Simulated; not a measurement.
Two isomers of C5H8: A = `C=C/C=C/C`, B = `C=CC1CC1`.

Calculated with an electronic-structure code (gas phase, PBE0-D4/def2-TZVP geometries, no zero-point term in ΔE). CBS: MP2 limit from def2 TZ/QZ plus the TZ coupled-cluster correction, frozen cores. DFT in def2-TZVPP. B3LYP here is the variant with VWN-RPA as its local correlation; programs differ in this. Each species was taken in one conformer, which may not be the lowest.

A:

```xyz
13

C    -1.510   -2.186   -0.078
C    -0.373   -1.493   -0.150
C    -0.274   -0.061    0.032
C     0.869    0.623   -0.042
C     0.999    2.093    0.140
H    -1.531   -3.259   -0.222
H    -2.456   -1.696    0.129
H     0.557   -2.018   -0.359
H    -1.201    0.471    0.241
H     1.786    0.074   -0.252
H     1.425    2.565   -0.752
H     1.676    2.329    0.968
H     0.034    2.558    0.345
```

B:

```xyz
13

C    -0.1249   -1.4524   -1.7328
C     0.2012   -0.9146   -0.5638
C    -0.2532    0.3921   -0.0773
C    -0.5165    0.5828    1.3941
C     0.6711    1.2293    0.7682
H     0.2469   -2.4251   -2.0310
H    -0.7759   -0.9365   -2.4314
H     0.8576   -1.4654    0.1093
H    -0.9051    0.9341   -0.7543
H    -0.3522   -0.2703    2.0410
H    -1.3560    1.2055    1.6762
H     1.6501    0.8195    0.9862
H     0.6567    2.3011    0.6158
```

(1) Which isomer does CCSD(T)/CBS put lower? Give the gap. (Estimate.)

(2) Give E(B) − E(A) in kcal/mol with LDA (SPW92), ωB97M-V, BLYP-D4, B3LYP-D4, HF/def2-TZVPP, r2SCAN-D4, CCSD(T)/def2-TZVPP. (Estimate.)

(3) Does the order hold for the free energy at 298.15 K (harmonic terms from PBE0-D4)? (An estimate is asked.)

Largest T1 diagnostic: 0.011.

Answers

(1) The program gave: A, by 10.8 kcal/mol.

(2) Computed: LDA (SPW92) 6.7, ωB97M-V 8.7, BLYP-D4 15.3, B3LYP-D4 13.2, HF/def2-TZVPP 13.0, r2SCAN-D4 10.1, CCSD(T)/def2-TZVPP 10.5. None reverses the order clearly.

(3) The calculation gave: Yes: G(B) − G(A) = +12.1 kcal/mol, for one conformer each.

From r2SCAN to r2SCAN0 (25 % exact exchange), in def2-TZVPP and without D4, E(B) − E(A) moves by −1.8 kcal/mol. At CCSD(T), def2-SVP lies −0.8 kcal/mol from the extrapolated value and def2-TZVPP −0.3 kcal/mol.

Wall times of runs on species here (13 atoms): BLYP-D4/def2-TZVPP single point (2 runs), 2 to 2.4 s each; r2SCAN-D4/def2-TZVPP single point (2 runs), 4.1 to 4.6 s each; CCSD(T)/def2-SVP single point (2 runs), 4.6 to 5.5 s each; B97M-V/def2-TZVPP single point (2 runs), 8 to 8.5 s each; PBE0-D4/def2-TZVP relaxation (2 runs), 23 to 24 s each; PBE0-D4/def2-TZVP vibrational analysis (2 runs), 2.5 to 3 min each. They ran on 4 threads of Arm Neoverse V1 or Intel Xeon Platinum 8259CL (where recorded). Some hosts were shared with other jobs. The program was a development build.
